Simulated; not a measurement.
in.yaml

```yaml
crystal:
  periodic: [false, false, false]
  atoms:
    - {symbol: As, position_ang: [0.000000, -0.031842, 0.000000]}
    - {symbol: H, position_ang: [0.000000, 1.183419, -1.230321]}
    - {symbol: H, position_ang: [0.000000, 1.183410, 1.230329]}
basis:
  gaussian: {orbitals: cc-pVDZ}
magnetization: {spin_polarized: false, initial_magnetization: 1}
correlation: {active_space: {window: {electrons: 1, orbitals: 6}}}
scf: {lower_state_search: light}
output: {forces: true}
```

```sh
$ dft run in.yaml --threads 1 --pin off --events-out ev --progress --plain --max-ram 2393MiB
```

Log:

```
417 factors; integrals over basis functions are off by at most 8.6e-4 eV
mean field evaluation 1: about -60824.8977 eV, gradient 6.0e0 eV
mean field evaluation 2: about -60824.8982 eV, gradient 6.0e0 eV
mean field evaluation 4: about -60825.1402 eV, gradient 4.7e-1 eV
mean field evaluation 8: about -60825.1409 eV, gradient 2.0e-6 eV
mean field -60825.14093033 eV, -2235.2827004284 hartree, gradient 5.8e-7 eV, S^2 0.750000; 0 other end points of the search recorded, 0 dependent functions left out
reference -60825.14093033 eV, -2235.2827004284 hartree; 18, 17 occupied and 19, 20 virtual orbitals, 417 factors
state -60825.14093033 eV, -2235.2827004284 hartree
the calculation of the forces begins
Total energy: -60825.14093033 eV, -2235.2827004284 hartree
Atom 0 at     0.000000    -0.031842     0.000000 Å, force    -0.000000     3.788717     0.000014 eV/Å
Atom 1 at     0.000000     1.183419    -1.230321 Å, force     0.000000    -1.894365     1.871036 eV/Å
Atom 2 at     0.000000     1.183410     1.230329 Å, force    -0.000000    -1.894352    -1.871049 eV/Å
Dipole moment:    -0.000000    -0.028440    -0.000000 e Å
```

Natural occupations: 1.0000 0.0000 0.0000 0.0000 0.0000 0.0000.

Forces (eV/Å):
```
As   0.000  3.789  0.000
H    0.000 -1.894  1.871
H    0.000 -1.894 -1.871
```

Ran on 1 thread of Arm Neoverse V1, shared host: 0.81 s wall, 0.09 GiB peak host memory.
